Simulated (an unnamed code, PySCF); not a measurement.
System: 1-methylcyclopenta-1,3-diene, C₆H₈ (charge 0, singlet). SMILES: C1C(=CC=C1)C
Structure (B3LYP-D3(BJ)/def2-TZVP (unnamed code) minimum search):
```xyz
14

C      2.1773    -0.0375     0.0303
C      0.6888    -0.0542    -0.0370
C     -0.1033    -0.7733    -0.8541
C     -1.5091    -0.4754    -0.5727
C     -1.5839     0.4277     0.4184
C     -0.1915     0.7831     0.8552
H      2.6126    -0.7170    -0.7030
H      2.5365    -0.3347     1.0205
H      2.5753     0.9641    -0.1600
H      0.2380    -1.4692    -1.6086
H     -2.3453    -0.9224    -1.0919
H     -2.4805     0.8464     0.8497
H     -0.0223     0.5573     1.9149
H      0.0164     1.8533     0.7369
```
Unstable Hartree-Fock reference: CC1=CC=CC1.

Property: enthalpy of formation at 298 K (from the atomisation energy, B3LYP-D3(BJ)/def2-TZVP harmonic zero-point and thermal terms from PySCF, and the atoms' enthalpies of formation in the G2/97 table; no spin-orbit terms, and no core term in the frozen-core levels), in eV. Cores are frozen in the correlated levels unless marked. Open shells are spin-unrestricted. Spin-orbit coupling is left out. Non-relativistic. The coupled-cluster limit lacks core correlation, which all-electron functionals hold. CBS(X,Y): correlation extrapolated as X^-3; Hartree-Fock from the larger set. [CCSD(T)-MP2]/basis is that difference in the basis named.

```json
[
 {"level": "HF/aug-cc-pVDZ", "program": "unnamed code", "enthalpy of formation at 298 K (eV)": "17.91"},
 {"level": "BLYP-D3(BJ)/def2-TZVPD", "program": "unnamed code + dftd3", "enthalpy of formation at 298 K (eV)": "1.26"},
 {"level": "revPBE-D3(BJ)/def2-TZVPD", "program": "unnamed code + dftd3", "enthalpy of formation at 298 K (eV)": "0.97"},
 {"level": "revPBE/def2-TZVPD", "program": "unnamed code", "enthalpy of formation at 298 K (eV)": "1.79"},
 {"level": "B3LYP/def2-TZVPD", "program": "unnamed code", "enthalpy of formation at 298 K (eV)": "1.58"},
 {"level": "PBE0/def2-SVP", "program": "unnamed code", "enthalpy of formation at 298 K (eV)": "-0.26"},
 {"level": "BHLYP/def2-TZVPD", "program": "unnamed code", "enthalpy of formation at 298 K (eV)": "3.16"},
 {"level": "r2SCANh-D4/def2-TZVPD", "program": "unnamed code + dftd4", "enthalpy of formation at 298 K (eV)": "1.15"},
 {"level": "LC-wPBE-D4/def2-TZVPD", "program": "unnamed code + dftd4", "enthalpy of formation at 298 K (eV)": "0.63"},
 {"level": "LC-wPBE/def2-TZVPD", "program": "unnamed code", "enthalpy of formation at 298 K (eV)": "0.97"},
 {"level": "RI-MP2/cc-pVTZ", "program": "unnamed code", "enthalpy of formation at 298 K (eV)": "1.47"},
 {"level": "CCSD/6-31G*", "program": "unnamed code", "enthalpy of formation at 298 K (eV)": "6.60"},
 {"level": "CCSD(T)/6-31G*", "program": "unnamed code", "enthalpy of formation at 298 K (eV)": "5.88"},
 {"level": "RI-MP2/CBS(cc-pVTZ,cc-pVQZ)+[CCSD(T)-MP2]/cc-pVTZ", "program": "unnamed code", "enthalpy of formation at 298 K (eV)": "1.18"},
 {"level": "CCSD(T)/CBS(cc-pVTZ,cc-pVQZ)", "program": "unnamed code", "enthalpy of formation at 298 K (eV)": "1.23"}
]
```
